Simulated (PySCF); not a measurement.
# BH3O (SMILES BO) at CCSD(T)/STO-6G

Aim: the energy change on altering one bond length of BH3O at CCSD(T)/STO-6G, from 2 runs. The job is set up through a Python script.

The results are computed with PySCF 2.14.0.

8 further runs of the same task are left out: 8 set aside as unsound or not needed.

## 1. The system as given

BH3O: 5 atoms, total charge 0, spin state singlet. As SMILES, `BO`. The shape is that of a PBE0-D4/def2-TZVP optimisation.

Bond lengths: B1–O2 1.348 Å, B1–H3 1.196 Å, B1–H4 1.202 Å, O2–H5 0.961 Å. Angles: B1–O2–H5 113.5°, O2–B1–H3 116.8°, O2–B1–H4 120.7°, H3–B1–H4 122.5°.

## 2. The energy at CCSD(T)/STO-6G

The input, geometry.xyz:

```xyz
5

B     -0.226600    -0.352800     0.074700
O      0.413500     0.801800     0.345900
H     -0.820300    -0.865500     0.977800
H     -0.190600    -0.828900    -1.028100
H      0.874000     1.171800    -0.411700
```

The input, calc.py:

```python
from pyscf import gto, cc

system = gto.M(
    atom='geometry.xyz',
    max_memory=1860,
    verbose=3,
    charge=0,
    basis='sto-6g',
)

myscf = system.RHF()
myscf.conv_tol = 1e-10
myscf.kernel()
if not myscf.converged:
    myscf = myscf.newton().run(myscf.mo_coeff, myscf.mo_occ)

mycc = cc.CCSD(myscf, frozen=2)
mycc.kernel()
e_t = mycc.ccsd_t()
energy = mycc.e_tot + e_t
print('Final energy', energy)
```

Started as:

```bash
$ OMP_NUM_THREADS=1 python calc.py
```

What it wrote:

```text
converged SCF energy = -100.952547028452
E(CCSD) = -101.0599867740733  E_corr = -0.1074397456217307
CCSD(T) correction = -0.00338297246893444
Final energy -101.06336974654222
```

Wall time 0.88 s (1 thread of Arm Neoverse V1, shared host); peak memory 0.12 GiB.

## 3. The distorted shape, same level

The input, geometry.xyz:

```xyz
5

B     -0.269800     0.218525     1.398071
O      0.370300     1.373125     1.669271
H     -0.863500    -0.294175     2.301171
H     -0.190600    -0.828900    -1.028100
H      0.830800     1.743125     0.911671
```

The input, run.py:

```python
from pyscf import gto, cc

molecule = gto.M(
    atom='geometry.xyz',
    verbose=3,
    basis='sto-6g',
    max_memory=1860,
)

calc0 = molecule.RHF()
calc0.conv_tol = 1e-10
calc0.kernel()
if not calc0.converged:
    calc0 = calc0.newton().run(calc0.mo_coeff, calc0.mo_occ)

mycc = cc.CCSD(calc0, frozen=2)
mycc.kernel()
e_t = mycc.ccsd_t()
energy = mycc.e_tot + e_t
print(f'total energy: {energy:.8f} hartree')
```

Started as:

```bash
$ OMP_NUM_THREADS=1 python run.py
```

What it wrote:

```text
converged SCF energy = -100.635557147244
E(CCSD) = -100.8633518321882  E_corr = -0.2277946849445114
CCSD(T) correction = -0.00934483894634868
total energy: -100.87269667 hartree
```

It took 0.9 s on 1 thread of Arm Neoverse V1, shared host; peak memory 0.12 GiB.

## 4. What came out

Level: CCSD(T)/STO-6G, 2 core orbitals frozen.

```
                                                         quantity          value
                                        first shape: total energy  -101.06337 Eh
                first shape: dipole moment (Hartree–Fock density)         1.54 D
                 first shape: HOMO energy (Hartree–Fock orbitals)      -10.86 eV
                 first shape: LUMO energy (Hartree–Fock orbitals)        8.16 eV
               first shape: HOMO–LUMO gap (Hartree–Fock orbitals)       19.02 eV
         first shape: correlation energy (2 core orbitals frozen)     -110.8 mEh
                                      first shape: (T) correction      -3.38 mEh
                                       first shape: T1 diagnostic          0.023
                                    distorted shape: total energy  -100.87270 Eh
            distorted shape: dipole moment (Hartree–Fock density)         1.78 D
             distorted shape: HOMO energy (Hartree–Fock orbitals)       -5.01 eV
             distorted shape: LUMO energy (Hartree–Fock orbitals)        3.93 eV
           distorted shape: HOMO–LUMO gap (Hartree–Fock orbitals)        8.94 eV
     distorted shape: correlation energy (2 core orbitals frozen)     -237.1 mEh
                                  distorted shape: (T) correction      -9.34 mEh
                                   distorted shape: T1 diagnostic          0.039
energy change with the B1–H4 bond stretched from 1.202 to 2.644 Å       5.188 eV
```

**Reading.** With the B1–H4 bond stretched from 1.202 to 2.644 Å the energy rises by 5.19 eV (501 kJ/mol). The first shape isn't relaxed at this level, so the change isn't measured from a minimum. The minimal basis adds a large error of its own. The T1 diagnostic (first shape) of 0.023 is above the customary mark for such species, so a single reference may not serve. Mulliken charges (first shape) of the mean-field density run from -0.37 on O2 to +0.31 on B1; they depend strongly on the basis. The triples (first shape) make up 3.1 % of the correlation energy. The T1 diagnostic (distorted shape) of 0.039 is above the customary mark for such species, so a single reference may not serve. Mulliken charges (distorted shape) of the mean-field density run from -0.36 on O2 to +0.36 on B1; they depend strongly on the basis.
